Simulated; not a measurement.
**[S2]−: levels of theory compared**

Wanted: a comparison of 6 runs (U-r2SCAN/STO-3G, U-revPBE/STO-3G, U-wB97X/STO-3G, UB2PLYP/STO-3G, UBLYP/STO-3G, UHSE06/STO-3G) of [S2]−. 

Program for the calculation: unnamed code.

31 further runs of the same task are left out: 28 that didn't finish, 3 set aside as unsound or not needed.

**1. The system as given**

[S2]−: 2 atoms, total charge -1, spin state doublet. The S2–S1 distance was set to 2.966 Å, away from the relaxed value.

Bond lengths: S1–S2 2.966 Å.

**2. The energy at U-r2SCAN/STO-3G (run 1)**

Contents of input.yaml:

```yaml
crystal:
  periodic: [false, false, false]
  atoms:
    - {symbol: S, position_ang: [1.357116, -1.152833, -0.860010]}
    - {symbol: S, position_ang: [-0.678550, 0.576410, 0.430000]}
basis:
  gaussian:
    orbitals: STO-3G
total_charge: -1
magnetization:
  spin_polarized: true
  initial_magnetization: 1
hamiltonian:
  xc: {name: r2SCAN}
accuracy: high
```

Command:

```console
$ dft run input.yaml --threads 1 --pin off --max-ram 2610MiB --events-out events.jsonl --progress --plain --runs-dir runs
```

What it wrote:

```text
Warning: RAYON_NUM_THREADS=1 ignored (pool sized by the plan → 1); use --threads N
Functional definition: r2SCAN
  name "r2SCAN"
  parameter k0 = 0.174
  parameter k1 = 0.065
  parameter a1 = 4.9479
  exchange = r2scan_x(k0 = k0, k1 = k1, a1 = a1)
  correlation = r2scan_c
277 factors; integrals over basis functions are off by at most 9.4e-9 eV
mean field evaluation 1: about -21420.8711 eV, gradient 1.1e0 eV
mean field evaluation 2: about -21420.8837 eV, gradient 4.3e-1 eV
mean field evaluation 4: about -21420.8616 eV, gradient 3.7e-2 eV
mean field evaluation 8: about -21420.8616 eV, gradient 6.6e-5 eV
mean field evaluation 16: about -21420.8616 eV, gradient 1.1e-5 eV
mean field evaluation 32: about -21419.1253 eV, gradient 8.0e0 eV
mean field evaluation 64: about -21420.8711 eV, gradient 1.1e0 eV
mean field evaluation 96: about -21420.8706 eV, gradient 8.0e-2 eV
mean field evaluation 128: about -21420.4611 eV, gradient 2.8e-1 eV
mean field evaluation 160: about -21420.9165 eV, gradient 6.9e-2 eV
mean field evaluation 192: about -21420.9173 eV, gradient 4.3e-1 eV
mean field evaluation 224: about -21420.6848 eV, gradient 1.4e0 eV
mean field -21420.97399546 eV, -787.2062746755 hartree, gradient 2.5e-8 eV, S^2 1.380357; 21 other end points of the search recorded, 0 dependent functions left out
reference -21420.97399588 eV, -787.2062746907 hartree; 17, 16 occupied and 1, 2 virtual orbitals, 277 factors
Total energy: -21420.97399588 eV, -787.2062746907 hartree
```

It took 33 s on 1 thread of Arm Neoverse V1, shared host; peak memory 0.18 GiB.

**3. A single-point energy at U-revPBE/STO-3G (run 2)**

Contents of molecule.yaml:

```yaml
crystal:
  periodic: [false, false, false]
  atoms:
    - symbol: S
      position_ang: [1.357116, -1.152833, -0.860010]
    - symbol: S
      position_ang: [-0.678550, 0.576410, 0.430000]
basis:
  gaussian:
    orbitals: STO-3G
total_charge: -1
magnetization:
  spin_polarized: true
  initial_magnetization: 1
hamiltonian:
  xc: {name: revPBE}
accuracy: high
```

Command:

```console
$ dft run molecule.yaml --threads 1 --pin off --max-ram 2610MiB --events-out events.jsonl --progress --plain --runs-dir runs
```

What it wrote, cut to the lines that bear on the results:

```text
Warning: RAYON_NUM_THREADS=1 ignored (pool sized by the plan → 1); use --threads N
Functional definition: revPBE
  name "revPBE"
[...]
277 factors; integrals over basis functions are off by at most 9.4e-9 eV
[...]
mean field -21417.99203486 eV, -787.0966896447 hartree, gradient 1.6e-8 eV, S^2 1.180019; 17 other end points of the search recorded, 0 dependent functions left out
reference -21417.99203658 eV, -787.0966897080 hartree; 17, 16 occupied and 1, 2 virtual orbitals, 277 factors
Total energy: -21417.99203658 eV, -787.0966897080 hartree
```

It took 7.5 s on 1 thread of Arm Neoverse V1, shared host; peak memory 0.11 GiB.

Runs 3 to 5 aren't shown in full; the table further down has their settings and results.

**4. A single-point energy at UHSE06/STO-3G (run 6)**

Contents of input.yaml:

```yaml
basis:
  gaussian: {orbitals: STO-3G}
crystal:
  periodic: [false, false, false]
  atoms:
    - {symbol: S, position_ang: [1.357116, -1.152833, -0.860010]}
    - {symbol: S, position_ang: [-0.678550, 0.576410, 0.430000]}
total_charge: -1
magnetization: {spin_polarized: true, initial_magnetization: 1}
hamiltonian: {xc: {name: HSE06}}
accuracy: high
```

Command:

```console
$ dft run input.yaml --threads 1 --pin off --max-ram 2610MiB --events-out events.jsonl --progress --plain --runs-dir runs
```

What it wrote, cut to the lines that bear on the results:

```text
Warning: RAYON_NUM_THREADS=1 ignored (pool sized by the plan → 1); use --threads N
Functional definition: HSE06
  name "HSE06"
[...]
277 factors; integrals over basis functions are off by at most 9.4e-9 eV
54 factors; integrals over basis functions are off by at most 1.6e-9 eV
[...]
mean field -21414.27876782 eV, -786.9602295981 hartree, gradient 4.8e-9 eV, S^2 1.499454; 24 other end points of the search recorded, 0 dependent functions left out
reference -21414.27876922 eV, -786.9602296492 hartree; 17, 16 occupied and 1, 2 virtual orbitals, 277 factors
Total energy: -21414.27876922 eV, -786.9602296492 hartree
```

Wall time 17 s (1 thread of Arm Neoverse V1, shared host); peak memory 0.11 GiB.

**5. The series**

```
run            level  frozen core orbitals  energy (Eh)   ⟨S²⟩  wall time
  1  U-r2SCAN/STO-3G                     –  -787.206275  1.380       33 s
  2  U-revPBE/STO-3G                     –  -787.096690  1.180      7.5 s
  3   U-wB97X/STO-3G                     –  -787.226389  1.560       39 s
  4   UB2PLYP/STO-3G                    10  -786.904834  1.607      9.3 s
  5     UBLYP/STO-3G                     –  -787.165347  1.134        6 s
  6    UHSE06/STO-3G                     –  -786.960230  1.499       17 s
```

**6. Summary of results**

```
           quantity          value
run 6: total energy  -786.96023 Eh
        run 6: ⟨S²⟩          1.499
```

Totals of different functionals can't be ranked against each other. In runs 1, 2, 3, 4, 5, 6 the basis is minimal, so the values are rough. Spin contamination of the reference: run 4 ⟨S²⟩ = 1.61, run 3 ⟨S²⟩ = 1.56, run 6 ⟨S²⟩ = 1.50, run 1 ⟨S²⟩ = 1.38, run 2 ⟨S²⟩ = 1.18, run 5 ⟨S²⟩ = 1.13. Where it is this large, the reference is a mixture of spin states, and values that rest on it are in doubt. All runs together took 1.9 min, the longest 39 s.
